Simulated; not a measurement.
Isomers of C5H8, relaxed with PBE0-D4/def2-TZVP; electronic energies, one conformer each and not always the lowest. Functionals use def2-TZVPP; CBS adds triple-zeta CCSD(T) − MP2 to the MP2 limit of def2-TZVPP and def2-QZVPP.

(1) Order them by energy at frozen-core CCSD(T)/CBS, lowest first. (Estimate.)
A. `C=C1CC1C`
B. `CC=C=CC`
C. `CC#CCC`
D. `C=C1CCC1`
E. `C=C/C=C\C`
F. `CC1=CC1C`
G. `C=C=CCC`
H. `C1C[C@H]2C[C@@H]12`

(2) How do r2SCAN-D4, MP2/CBS(def2), B3LYP, PBE0-D4 place them (kJ/mol, against `C=C/C=C\C`)? (Estimate.)

Answers

(1) E (0.0 kJ/mol), D (37.1 kJ/mol), C (44.0 kJ/mol), B (52.6 kJ/mol), G (59.3 kJ/mol), H (68.6 kJ/mol), A (81.2 kJ/mol), F (128.5 kJ/mol).

(2) The program gave:
```
              isomer  r2SCAN-D4  MP2/CBS(def2)  B3LYP  PBE0-D4
          `CC1=CC1C`      124.8          115.2  136.3    113.8
           `CC=C=CC`       47.0           52.8   45.4     46.2
            `CC#CCC`       51.5           31.1   47.3     47.7
`C1C[C@H]2C[C@@H]12`       67.6           50.5   95.6     44.8
           `C=C=CCC`       55.7           60.5   55.1     55.6
          `C=C1CCC1`       39.2           31.5   51.0     24.2
          `C=C1CC1C`       74.0           72.6   86.8     64.7
```

B3LYP here is the variant with VWN-RPA as its local correlation; programs differ in this.

Wall times of runs on species here (13 atoms): PBE0-D4/def2-TZVPP single point (8 runs), 2 to 4.5 s each; PBE0-D4/def2-TZVP relaxation (8 runs), 17 to 50 s each; MP2/def2-QZVPP single point (8 runs), 20 to 39 s each; CCSD(T)/def2-TZVPP single point (8 runs), 60 s to 3.1 min each. They ran on 4 threads of various Arm Neoverse and Intel Xeon processors. The hosts were shared, so the times are rough. The program was a development build.
